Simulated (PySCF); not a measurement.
# CH3O···C3H3: magnetic exchange, part 2 of 2

PySCF 2.14.0. Atoms count from 0. Earlier steps stand in the parts before.

## (4) Magnetic exchange: PBE/def2-SVP

The job: settings as JSON, then the geometry in Å.

```
{"job": {"kind": "bs", "xc": "PBE", "grid": 1, "basis": "def2-SVP", "rks": true}, "charge": 0, "high_spin_multiplicity": 3, "spin_sites": [[[0, 1, 2, 3, 4], 1], [[5, 6, 7, 8, 9, 10], 1]]}
C     -0.181100    -0.005600    -1.782200
O     -1.419900     0.547400    -1.932900
H      0.624900     0.686400    -1.915300
H     -0.041300    -1.059900    -1.931500
H     -2.096400    -0.134800    -1.872300
C      0.518900    -0.005600     0.497800
C      0.519500    -0.006000     1.849600
C      0.519100    -0.005600     3.069000
H     -0.406200    -0.005500    -0.049500
H      1.443700    -0.005500    -0.049900
H      0.518700    -0.005400     4.117200
```

Level: PBE/def2-SVP high-spin, broken-symmetry and restricted single points, gas phase.

Log:

```text
high-spin state, multiplicity 3
final grid: 40736 points
cycle   1  E = -230.5510923783  dE = -3.973e-02  |g| = 1.088e-01  |ddm| = 8.919e-01
cycle   2  E = -230.5429233219  dE =  8.169e-03  |g| = 1.863e-01  |ddm| = 3.249e-01
cycle   3  E = -230.5578362779  dE = -1.491e-02  |g| = 4.344e-02  |ddm| = 1.913e-01
cycle   4  E = -230.5586170159  dE = -7.807e-04  |g| = 2.416e-02  |ddm| = 5.909e-02
cycle   5  E = -230.5589265560  dE = -3.095e-04  |g| = 1.326e-02  |ddm| = 3.338e-02
cycle   6  E = -230.5590634296  dE = -1.369e-04  |g| = 2.757e-03  |ddm| = 2.429e-02
cycle   7  E = -230.5590693245  dE = -5.895e-06  |g| = 1.554e-03  |ddm| = 6.640e-03
cycle   8  E = -230.5590707277  dE = -1.403e-06  |g| = 4.714e-04  |ddm| = 2.190e-03
cycle   9  E = -230.5590708797  dE = -1.521e-07  |g| = 2.593e-04  |ddm| = 1.005e-03
cycle  10  E = -230.5590709178  dE = -3.806e-08  |g| = 9.740e-05  |ddm| = 4.621e-04
cycle  11  E = -230.5590709250  dE = -7.162e-09  |g| = 2.015e-05  |ddm| = 1.858e-04
converged SCF energy = -230.5590709250

broken-symmetry state, M_S = 0, start: spins of the second site flipped
final grid: 40736 points
cycle   1  E = -230.4000186268  dE =  1.544e-01  |g| = 3.598e-01  |ddm| = 1.332e+00
cycle   2  E = -226.7331991610  dE =  3.667e+00  |g| = 1.906e+00  |ddm| = 4.037e+00
cycle   3  E = -230.0135864891  dE = -3.280e+00  |g| = 7.490e-01  |ddm| = 3.609e+00
cycle   4  E = -230.1287868046  dE = -1.152e-01  |g| = 5.720e-01  |ddm| = 4.368e-01
cycle   5  E = -230.5418947811  dE = -4.131e-01  |g| = 1.477e-01  |ddm| = 1.331e+00
cycle   6  E = -230.5418561652  dE =  3.862e-05  |g| = 1.536e-01  |ddm| = 3.344e-01
cycle   7  E = -230.5511647567  dE = -9.309e-03  |g| = 9.536e-02  |ddm| = 1.091e-01
cycle   8  E = -230.5534084713  dE = -2.244e-03  |g| = 7.869e-02  |ddm| = 5.670e-02
cycle   9  E = -230.5556204970  dE = -2.212e-03  |g| = 5.608e-02  |ddm| = 5.513e-02
cycle  10  E = -230.5582736278  dE = -2.653e-03  |g| = 1.530e-02  |ddm| = 2.230e-01
cycle  11  E = -230.5579278896  dE =  3.457e-04  |g| = 2.611e-02  |ddm| = 1.455e-01
cycle  12  E = -230.5584932500  dE = -5.654e-04  |g| = 4.914e-03  |ddm| = 1.158e-01
cycle  13  E = -230.5584290953  dE =  6.415e-05  |g| = 9.894e-03  |ddm| = 7.425e-02
cycle  14  E = -230.5585272041  dE = -9.811e-05  |g| = 6.283e-04  |ddm| = 3.922e-02
cycle  15  E = -230.5585274788  dE = -2.747e-07  |g| = 3.684e-04  |ddm| = 3.118e-03
cycle  16  E = -230.5585273869  dE =  9.185e-08  |g| = 4.363e-04  |ddm| = 8.639e-04
cycle  17  E = -230.5585275700  dE = -1.831e-07  |g| = 6.264e-05  |ddm| = 1.517e-03
cycle  18  E = -230.5585275734  dE = -3.416e-09  |g| = 1.630e-05  |ddm| = 3.190e-04
converged SCF energy = -230.5585275734

<S^2> high spin = 2.0147, broken symmetry = 0.9297
E(HS) - E(BS) = -119.25 cm-1
J_noodleman = 119.25 cm-1
J_unprojected = 59.63 cm-1
J_yamaguchi = 109.92 cm-1

restricted closed-shell singlet
final grid: 40736 points
cycle   1  E = -226.5989430706  dE =  3.785e+00  |g| = 2.780e+00  |ddm| = 5.921e+00
cycle   2  E = -165.3538679871  dE =  6.125e+01  |g| = 7.543e+00  |ddm| = 3.614e+01
cycle   3  E = -229.4587569556  dE = -6.410e+01  |g| = 1.809e+00  |ddm| = 3.584e+01
cycle   4  E = -228.9532512506  dE =  5.055e-01  |g| = 2.372e+00  |ddm| = 2.691e+00
cycle   5  E = -230.4263581978  dE = -1.473e+00  |g| = 4.193e-01  |ddm| = 2.013e+00
cycle   6  E = -229.8444773597  dE =  5.819e-01  |g| = 1.175e+00  |ddm| = 2.666e+00
cycle   7  E = -230.1179881739  dE = -2.735e-01  |g| = 8.215e-01  |ddm| = 6.214e-01
cycle   8  E = -230.1338612856  dE = -1.587e-02  |g| = 7.814e-01  |ddm| = 2.783e-01
cycle   9  E = -230.4228741664  dE = -2.890e-01  |g| = 4.676e-01  |ddm| = 2.633e+00
cycle  10  E = -230.1676401837  dE =  2.552e-01  |g| = 7.540e-01  |ddm| = 2.621e+00
cycle  11  E = -230.1657257531  dE =  1.914e-03  |g| = 7.511e-01  |ddm| = 8.624e-02
cycle  12  E = -230.4641750224  dE = -2.984e-01  |g| = 3.386e-01  |ddm| = 2.564e+00
cycle  13  E = -230.4367849149  dE =  2.739e-02  |g| = 3.958e-01  |ddm| = 3.588e-01
cycle  14  E = -230.4588532121  dE = -2.207e-02  |g| = 3.482e-01  |ddm| = 2.753e-01
cycle  15  E = -230.2225454705  dE =  2.363e-01  |g| = 6.856e-01  |ddm| = 2.526e+00
cycle  16  E = -230.1809223344  dE =  4.162e-02  |g| = 7.310e-01  |ddm| = 5.607e-01
cycle  17  E = -230.1697551773  dE =  1.117e-02  |g| = 7.394e-01  |ddm| = 9.523e-02
cycle  18  E = -230.4473224653  dE = -2.776e-01  |g| = 3.601e-01  |ddm| = 2.648e+00
cycle  19  E = -230.1652631073  dE =  2.821e-01  |g| = 7.612e-01  |ddm| = 2.636e+00
cycle  20  E = -230.1427274140  dE =  2.254e-02  |g| = 8.023e-01  |ddm| = 1.288e-01
cycle  21  E = -230.4408072355  dE = -2.981e-01  |g| = 3.766e-01  |ddm| = 2.625e+00
cycle  22  E = -230.4218251125  dE =  1.898e-02  |g| = 4.324e-01  |ddm| = 1.963e-01
cycle  23  E = -230.4119062251  dE =  9.919e-03  |g| = 4.685e-01  |ddm| = 2.614e-01
cycle  24  E = -230.3442948682  dE =  6.761e-02  |g| = 6.099e-01  |ddm| = 2.340e+00
cycle  25  E = -230.4727029164  dE = -1.284e-01  |g| = 3.211e-01  |ddm| = 2.083e+00
cycle  26  E = -230.1494045566  dE =  3.233e-01  |g| = 7.726e-01  |ddm| = 2.577e+00
cycle  27  E = -230.1727610126  dE = -2.336e-02  |g| = 7.383e-01  |ddm| = 1.045e-01
cycle  28  E = -230.1684688594  dE =  4.292e-03  |g| = 7.466e-01  |ddm| = 5.922e-02
cycle  29  E = -230.1434973757  dE =  2.497e-02  |g| = 7.872e-01  |ddm| = 1.447e-01
cycle  30  E = -230.1539618151  dE = -1.046e-02  |g| = 7.706e-01  |ddm| = 9.642e-02
cycle  31  E = -230.1475173494  dE =  6.444e-03  |g| = 7.819e-01  |ddm| = 8.654e-02
cycle  32  E = -230.1844752057  dE = -3.696e-02  |g| = 7.168e-01  |ddm| = 2.269e-01
cycle  33  E = -230.4369722953  dE = -2.525e-01  |g| = 3.927e-01  |ddm| = 2.664e+00
cycle  34  E = -230.4182917720  dE =  1.868e-02  |g| = 4.490e-01  |ddm| = 2.182e-01
cycle  35  E = -230.4552165518  dE = -3.692e-02  |g| = 3.675e-01  |ddm| = 3.340e-01
SCF not converged, last energy = -230.4552165518
restart with level shift 0.3
final grid: 40736 points
cycle   1  E = -229.7513915895  dE =  6.329e-01  |g| = 1.477e+00  |ddm| = 2.541e+00
cycle   2  E = -226.0859692872  dE =  3.665e+00  |g| = 3.465e+00  |ddm| = 4.135e+00
cycle   3  E = -229.5497016547  dE = -3.464e+00  |g| = 1.651e+00  |ddm| = 2.152e+00
cycle   4  E = -230.1607652941  dE = -6.111e-01  |g| = 9.796e-01  |ddm| = 9.454e-01
cycle   5  E = -230.3693521080  dE = -2.086e-01  |g| = 5.553e-01  |ddm| = 5.273e-01
cycle   6  E = -230.4627894978  dE = -9.344e-02  |g| = 2.873e-01  |ddm| = 4.491e-01
cycle   7  E = -230.4992492987  dE = -3.646e-02  |g| = 1.194e-01  |ddm| = 3.674e-01
cycle   8  E = -230.5144246929  dE = -1.518e-02  |g| = 5.938e-02  |ddm| = 2.754e-01
cycle   9  E = -230.5230314280  dE = -8.607e-03  |g| = 7.124e-02  |ddm| = 2.693e-01
cycle  10  E = -230.5276749543  dE = -4.644e-03  |g| = 1.052e-01  |ddm| = 2.567e-01
...
cycle  60  E = -230.5389771326  dE = -7.040e-05  |g| = 1.252e-02  |ddm| = 1.087e-02
cycle  61  E = -230.5390017917  dE = -2.466e-05  |g| = 1.166e-02  |ddm| = 7.547e-03
cycle  62  E = -230.5389879239  dE =  1.387e-05  |g| = 1.385e-02  |ddm| = 5.765e-03
cycle  63  E = -230.5389805411  dE =  7.383e-06  |g| = 1.484e-02  |ddm| = 2.584e-03
cycle  64  E = -230.5389722564  dE =  8.285e-06  |g| = 1.562e-02  |ddm| = 1.661e-03
cycle  65  E = -230.5389589584  dE =  1.330e-05  |g| = 1.671e-02  |ddm| = 1.770e-03
cycle  66  E = -230.5389839525  dE = -2.499e-05  |g| = 1.447e-02  |ddm| = 3.122e-03
cycle  67  E = -230.5389979603  dE = -1.401e-05  |g| = 1.336e-02  |ddm| = 2.459e-03
cycle  68  E = -230.5390367247  dE = -3.876e-05  |g| = 9.552e-03  |ddm| = 5.936e-03
cycle  69  E = -230.5390543465  dE = -1.762e-05  |g| = 7.864e-03  |ddm| = 4.722e-03
cycle  70  E = -230.5390681522  dE = -1.381e-05  |g| = 6.137e-03  |ddm| = 4.460e-03
SCF not converged, last energy = -230.5390681522
```

Run time: 45 s. Hardware: 1 thread of Arm Neoverse V1, shared host; peak memory 0.31 GiB.

The closed-shell SCF did not converge, so its energy is left aside; the high-spin and broken-symmetry states did.

From this job:

```
                     quantity         value
                J (Yamaguchi)      110 cm⁻¹
low less high spin, projected  0.6 kcal/mol
```

## (5) Magnetic exchange: CASSCF and SC-NEVPT2/def2-SVP (4,4)

Settings changed since step 4:

```diff
@@ -1,2 +1,2 @@
-{"job": {"kind": "bs", "xc": "PBE", "grid": 1, "basis": "def2-SVP", "rks": true}, "charge": 0, "high_spin_multiplicity": 3, "spin_sites": [[[0, 1, 2, 3, 4], 1], [[5, 6, 7, 8, 9, 10], 1]]}
+{"job": {"kind": "cas", "basis": "def2-SVP", "active": "natural", "max": 4, "thr": 0.008, "zfs": false}, "charge": 0, "high_spin_multiplicity": 3, "spin_sites": [[[0, 1, 2, 3, 4], 1], [[5, 6, 7, 8, 9, 10], 1]]}
 C     -0.181100    -0.005600    -1.782200
```

Method: CASSCF and SC-NEVPT2/def2-SVP spin states, gas phase.

Log:

```text
start orbitals: natural orbitals of the high-spin HF determinant (converged)
active space: 4 electrons in 4 orbitals, 17 closed; orbitals optimised for multiplicities 3 1
macro   0  E = -229.4546514146  dE =  0.000e+00  |g| = 5.689e-02
macro   1  E = -229.4556479672  dE = -9.966e-04  |g| = 1.685e-02
macro   2  E = -229.4557652669  dE = -1.173e-04  |g| = 5.134e-03
macro   3  E = -229.4557713480  dE = -6.081e-06  |g| = 1.885e-03
macro   4  E = -229.4557724070  dE = -1.059e-06  |g| = 6.975e-04
macro   5  E = -229.4557725514  dE = -1.444e-07  |g| = 3.816e-04
macro   6  E = -229.4557726050  dE = -5.362e-08  |g| = 1.791e-04
CASSCF converged, mean energy = -229.4557726050
2S+1 = 3  root 0  E(CAS) = -229.45747695  E(NEVPT2) = -230.12871877  occupations 1.934 1.000 1.000 0.066
2S+1 = 1  root 0  E(CAS) = -229.45406826  E(NEVPT2) = -230.12550994  occupations 1.933 1.033 0.967 0.067
```

It took 1 s on 1 thread of Arm Neoverse V1, shared host; peak memory 0.31 GiB.

Key values:

```
                   quantity         value
                 J (CASSCF)      374 cm⁻¹
                 J (NEVPT2)      352 cm⁻¹
low less high spin (NEVPT2)  2.0 kcal/mol
         diradical index y0          0.97
```

## (6) Magnetic exchange: CASSCF and SC-NEVPT2/def2-SVP, X2C (4,4) in dimethylsulfoxide

Settings changed since step 5:

```diff
@@ -1,2 +1,2 @@
-{"job": {"kind": "cas", "basis": "def2-SVP", "active": "natural", "max": 4, "thr": 0.008, "zfs": false}, "charge": 0, "high_spin_multiplicity": 3, "spin_sites": [[[0, 1, 2, 3, 4], 1], [[5, 6, 7, 8, 9, 10], 1]]}
+{"job": {"kind": "cas", "basis": "def2-SVP", "active": "natural", "max": 4, "thr": 0.008, "zfs": false, "conv": 0.003, "x2c": true, "solvent": "dimethylsulfoxide"}, "charge": 0, "high_spin_multiplicity": 3, "spin_sites": [[[0, 1, 2, 3, 4], 1], [[5, 6, 7, 8, 9, 10], 1]]}
 C     -0.181100    -0.005600    -1.782200
```

Method: CASSCF and SC-NEVPT2/def2-SVP spin states, scalar X2C, IEF-PCM dimethylsulfoxide.

Log:

```text
start orbitals: natural orbitals of the high-spin HF determinant (converged)
active space: 4 electrons in 4 orbitals, 17 closed; orbitals optimised for multiplicities 3 1
macro   0  E = -229.5708529461  dE =  0.000e+00  |g| = 5.627e-02
macro   1  E = -229.5718341845  dE = -9.812e-04  |g| = 1.671e-02
macro   2  E = -229.5719507786  dE = -1.166e-04  |g| = 5.125e-03
macro   3  E = -229.5719568075  dE = -6.029e-06  |g| = 1.856e-03
CASSCF converged, mean energy = -229.5719568075
2S+1 = 3  root 0  E(CAS) = -229.57364777  E(NEVPT2) = -230.24356882  occupations 1.935 1.000 1.000 0.065
2S+1 = 1  root 0  E(CAS) = -229.57026585  E(NEVPT2) = -230.24037785  occupations 1.935 1.035 0.966 0.065
```

Wall time 2.7 s (1 thread of Arm Neoverse V1, shared host); peak memory 0.32 GiB.

The solvent's field is frozen at that of the high-spin determinant; only differences between these total energies have meaning.

From this job:

```
                   quantity         value
                 J (CASSCF)      371 cm⁻¹
                 J (NEVPT2)      350 cm⁻¹
low less high spin (NEVPT2)  2.0 kcal/mol
         diradical index y0          0.97
```

## (7) Magnetic exchange: CASSCF and SC-NEVPT2/def2-SVP (2,2)

The job: settings as JSON, then the geometry in Å.

```
{"job": {"kind": "cas", "basis": "def2-SVP", "active": "magnetic", "max": 8, "thr": 0.05, "zfs": false, "xc": "BHandHLYP"}, "charge": 0, "high_spin_multiplicity": 3, "spin_sites": [[[0, 1, 2, 3, 4], 1], [[5, 6, 7, 8, 9, 10], 1]]}
C     -0.181100    -0.005600    -1.782200
O     -1.419900     0.547400    -1.932900
H      0.624900     0.686400    -1.915300
H     -0.041300    -1.059900    -1.931500
H     -2.096400    -0.134800    -1.872300
C      0.518900    -0.005600     0.497800
C      0.519500    -0.006000     1.849600
C      0.519100    -0.005600     3.069000
H     -0.406200    -0.005500    -0.049500
H      1.443700    -0.005500    -0.049900
H      0.518700    -0.005400     4.117200
```

With the program's defaults for keys left out, this is: CASSCF and SC-NEVPT2/def2-SVP spin states, gas phase.

Log:

```text
start orbitals: natural orbitals of the high-spin BHandHLYP determinant (converged)
active space: 2 electrons in 2 orbitals, 18 closed; orbitals optimised for multiplicities 3 1
macro   0  E = -229.4105802256  dE =  0.000e+00  |g| = 4.413e-01
macro   1  E = -229.4219633924  dE = -1.138e-02  |g| = 9.064e-02
macro   2  E = -229.4235548635  dE = -1.591e-03  |g| = 5.019e-02
macro   3  E = -229.4242796340  dE = -7.248e-04  |g| = 4.296e-02
macro   4  E = -229.4249115788  dE = -6.319e-04  |g| = 3.118e-02
macro   5  E = -229.4251449950  dE = -2.334e-04  |g| = 2.108e-02
macro   6  E = -229.4252450028  dE = -1.000e-04  |g| = 9.472e-03
macro   7  E = -229.4252570097  dE = -1.201e-05  |g| = 3.821e-03
macro   8  E = -229.4252601828  dE = -3.173e-06  |g| = 1.889e-03
macro   9  E = -229.4252607251  dE = -5.424e-07  |g| = 9.701e-04
macro  10  E = -229.4252608767  dE = -1.516e-07  |g| = 3.656e-04
macro  11  E = -229.4252609012  dE = -2.445e-08  |g| = 1.641e-04
CASSCF converged, mean energy = -229.4252609012
2S+1 = 3  root 0  E(CAS) = -229.42717375  E(NEVPT2) = -230.12572781  occupations 1.000 1.000
2S+1 = 1  root 0  E(CAS) = -229.42334805  E(NEVPT2) = -230.12209771  occupations 1.038 0.962
```

Wall time 7.4 s (1 thread of Arm Neoverse V1, shared host); peak memory 0.46 GiB.

In short:

```csv
quantity,value
J (CASSCF),420 cm⁻¹
J (NEVPT2),398 cm⁻¹
low less high spin (NEVPT2),2.3 kcal/mol
diradical index y0,0.96
```

## (8) The levels compared

J for H = −2J S1·S2; the gap is low spin less high spin (projected; unprojected where the broken-symmetry state collapsed; or NEVPT2):

```
step                                                          level  geometry  J (cm⁻¹)  gap (kcal/mol)   time
   2                            CASSCF and SC-NEVPT2/def2-SVP (2,2)       one       398             2.3  3.5 s
   3                                                    HF/def2-SVP       one       641             4.1  2.3 s
   4                                                   PBE/def2-SVP       one       110             0.6   45 s
   5                            CASSCF and SC-NEVPT2/def2-SVP (4,4)       one       352             2.0    1 s
   6  CASSCF and SC-NEVPT2/def2-SVP, X2C (4,4) in dimethylsulfoxide       one       350             2.0  2.7 s
   7                            CASSCF and SC-NEVPT2/def2-SVP (2,2)       one       398             2.3  7.4 s
```

CASSCF times leave out a start SCF that an earlier step had already made.

## (9) Results

The summary covers parts 1 to 2.

| quantity | value |
| --- | --- |
| J (CASSCF) (step 2, CASSCF and SC-NEVPT2/def2-SVP (2,2)) | 420 cm⁻¹ |
| J (NEVPT2) (step 2, CASSCF and SC-NEVPT2/def2-SVP (2,2)) | 398 cm⁻¹ |
| low less high spin (NEVPT2) (step 2, CASSCF and SC-NEVPT2/def2-SVP (2,2)) | 2.3 kcal/mol |
| diradical index y0 (step 2, CASSCF and SC-NEVPT2/def2-SVP (2,2)) | 0.96 |
| J | 110 (PBE/def2-SVP) to 641 cm⁻¹ (HF/def2-SVP) |

**Reading.** In step 3 the high-spin state is spin-contaminated, so its J is rough. The levels with a meaningful J put the high-spin state lower (ferromagnetic coupling), from 110 to 641 cm⁻¹.
